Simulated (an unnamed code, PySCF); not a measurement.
Wanted: the gas-phase enthalpy of formation of FC(F)Cl at 298 K. Reaction (SMILES): FC(F)Cl + 2 C (CH4) -> CCl (CH3Cl) + 2 CF (CH3F) [fluoromethane]; bond separation energy.

Each molecule is optimised on its own at B3LYP-D3(BJ)/def2-TZVP (unnamed code). Cores are frozen in the correlated levels unless marked. UHF or UKS for open shells. No spin-orbit coupling. Non-relativistic. CBS(X,Y): correlation extrapolated as X^-3; Hartree-Fock from the larger set. The bracket is a focal-point correction in the basis named. Thermal terms are rigid-rotor harmonic-oscillator values from B3LYP-D3(BJ) frequencies (unnamed code or PySCF) at 298.15 K and 1 atm. 1 Eh = 627.5095 kcal/mol. PBE is always shown; the other two functionals were drawn at random. The atomisation route leaves out scalar relativity and anharmonic zero-point terms, the atoms' spin-orbit terms, and in the frozen-core level the core correlation. Atomic data: G2/97 table in ASE.

Tabulated enthalpies of formation of the partners: C (CH4) -17.8 kcal/mol, ATcT 1.112; CCl (CH3Cl) -19.7 kcal/mol, ATcT 1.112; CF (CH3F) -56.5 kcal/mol, ATcT 1.112.

```tsv
level	computed ΔH of the reaction (kcal/mol)	ΔHf by atomisation and measured atoms (kcal/mol)
PBE/def2-TZVPD (unnamed code)	19.7	-136.1
r2SCAN-D4/def2-TZVPD (unnamed code + dftd4)	21.7	-120.8
B3LYP-D3(BJ)/def2-TZVPD (unnamed code + dftd3)	16.9	-112.6
RI-MP2/CBS(aug-cc-pV(T+d)Z,aug-cc-pV(Q+d)Z)+[CCSD(T)-MP2]/aug-cc-pV(T+d)Z (unnamed code)	18.2	-117.6
```

Q: Derive ΔHf from the reaction at each level, and compare how far the levels part by the two routes.

A: 
The partners sum to -97.1 kcal/mol (products minus other reactants), so ΔHf = (-97.1 - ΔH):
- PBE/def2-TZVPD: -116.8; errors -1.4 by the reaction, -20.7 by atomisation
- r2SCAN-D4/def2-TZVPD: -118.8; errors -3.4 by the reaction, -5.4 by atomisation
- B3LYP-D3(BJ)/def2-TZVPD: -114.0; errors +1.4 by the reaction, +2.8 by atomisation
- RI-MP2/CBS(aug-cc-pV(T+d)Z,aug-cc-pV(Q+d)Z)+[CCSD(T)-MP2]/aug-cc-pV(T+d)Z: -115.3; errors +0.1 by the reaction, -2.2 by atomisation
All levels span 4.8 kcal/mol by the reaction and 23.5 by atomisation; without PBE they span 4.8 and 8.2. The errors are against the measured -115.4 kcal/mol (ATcT 1.112).
